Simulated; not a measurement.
An input meant for C₅⁻ (charge -1, doublet).

```yaml
crystal:
  periodic: [false, false, false]
  atoms:
    - {symbol: C, position_ang: [-0.245424, -0.516930, 0.704313]}
    - {symbol: C, position_ang: [0.275326, 0.448622, -0.703928]}
    - {symbol: C, position_ang: [0.473604, 0.890024, -1.401177]}
    - {symbol: C, position_ang: [-0.564863, -1.031529, 1.401309]}
    - {symbol: C, position_ang: [0.023334, -0.011396, -0.000516]}
basis:
  gaussian: {orbitals: "6-31++G**"}
total_charge: -1
magnetization: {spin_polarized: true, initial_magnetization: 1}
hamiltonian: {xc: {name: HF}}
correlation: {method: bccd_t}
```

```sh
$ dft run in.yaml --threads 4 --pin off --events-out ev --progress --plain --max-ram 3916MiB
```

Output, abridged:

```
Functional definition: HF
818 factors; integrals over basis functions are off by at most 5.3e-4 eV
mean field evaluation 1: about -5084.5992 eV, gradient 3.2e1 eV
mean field evaluation 2: about -5084.6406 eV, gradient 3.2e1 eV
mean field evaluation 4: about -5088.9712 eV, gradient 3.5e0 eV
mean field evaluation 8: about -5089.0610 eV, gradient 9.5e-2 eV
mean field evaluation 16: about -5089.0621 eV, gradient 1.8e-5 eV
mean field evaluation 32: about -5089.0124 eV, gradient 1.4e0 eV
mean field evaluation 64: about -5089.0621 eV, gradient 3.6e-2 eV
mean field evaluation 96: about -5086.5281 eV, gradient 3.5e0 eV
mean field evaluation 128: about -5086.7576 eV, gradient 7.8e-3 eV
mean field evaluation 160: about -5085.9940 eV, gradient 3.8e-2 eV
mean field evaluation 192: about -5085.7694 eV, gradient 2.1e-1 eV
mean field evaluation 224: about -5089.0455 eV, gradient 4.5e-1 eV
mean field evaluation 256: about -5086.6825 eV, gradient 4.5e-3 eV
mean field evaluation 288: about -5086.5437 eV, gradient 8.2e-1 eV
mean field evaluation 320: about -5086.0145 eV, gradient 8.9e-2 eV
mean field evaluation 352: about -5084.7051 eV, gradient 2.9e-1 eV
mean field evaluation 384: about -5085.8210 eV, gradient 4.3e0 eV
mean field evaluation 416: about -5084.5854 eV, gradient 8.1e-2 eV
mean field evaluation 448: about -5085.3258 eV, gradient 1.4e0 eV
mean field evaluation 480: about -5084.6578 eV, gradient 2.0e1 eV
mean field evaluation 512: about -5086.6827 eV, gradient 5.8e-2 eV
mean field evaluation 544: about -5085.6514 eV, gradient 1.4e0 eV
a density is far from that of the atoms, so the factors are made again for it
979 factors; integrals over basis functions are off by at most 5.2e-4 eV
mean field evaluation 576: about -5089.0622 eV, gradient 5.6e-5 eV
mean field evaluation 608: about -5084.5998 eV, gradient 3.2e1 eV
mean field evaluation 640: about -5089.0624 eV, gradient 1.8e-2 eV
mean field evaluation 672: about -5089.0621 eV, gradient 4.1e-2 eV
[...]
determinant -5085.98975452 eV, -186.9066760709 hartree, with singles and doubles -5100.92848410 eV, -187.4556642573 hartree
determinant -5085.97283263 eV, -186.9060542030 hartree, with singles and doubles -5101.34135148 eV, -187.4708368534 hartree
determinant -5085.76751508 eV, -186.8985089222 hartree, with singles and doubles -5100.74479385 eV, -187.4489137650 hartree
determinant -5089.06217539 eV, -187.0195854555 hartree, with singles and doubles -5104.29660329 eV, -187.5794403545 hartree
determinant -5089.04800036 eV, -187.0190645325 hartree, with singles and doubles -5104.28431321 eV, -187.5789887024 hartree
5 core orbitals not correlated: weight in the atoms' cores, before any rotation towards them, 1.000 or more for the frozen orbitals, at most 0.000 for the correlated occupied ones
reference -5089.06217539 eV, -187.0195854555 hartree; 11, 10 occupied and 76, 77 virtual orbitals, 979 factors
second order -14.67437478 eV of doubles, -0.00000000 eV of singles
cycle   1  -15.18946666 eV  change    4.5e-2 eV  update   7.0e-3
cycle   2  -15.20219770 eV  change   -1.3e-2 eV  update   2.1e-3
cycle   3  -15.20107942 eV  change    1.1e-3 eV  update   1.0e-3
cycle   4  -15.20046008 eV  change    6.2e-4 eV  update   4.7e-4
cycle   5  -15.20073536 eV  change   -2.8e-4 eV  update   2.0e-4
cycle   6  -15.20080665 eV  change   -7.1e-5 eV  update   9.8e-5
cycle   7  -15.20078504 eV  change    2.2e-5 eV  update   4.7e-5
cycle   8  -15.20077412 eV  change    1.1e-5 eV  update   3.0e-5
cycle   9  -15.20078092 eV  change   -6.8e-6 eV  update   2.6e-5
perturbative correction -0.67905240 eV, -0.0249547155 hartree
Total energy: -5104.94200872 eV, -187.6031585664 hartree
```

Question: What is wrong with this run?

Answer: The geometry is squeezed to about two thirds of its size. Self-consistency was reached. The result belongs to that input, not to the species as meant.

Cost: the run behind this (5 atoms in its input) took 60 s (wall time) on 4 threads of Arm Neoverse V2. The host was shared, and the program was a development build.
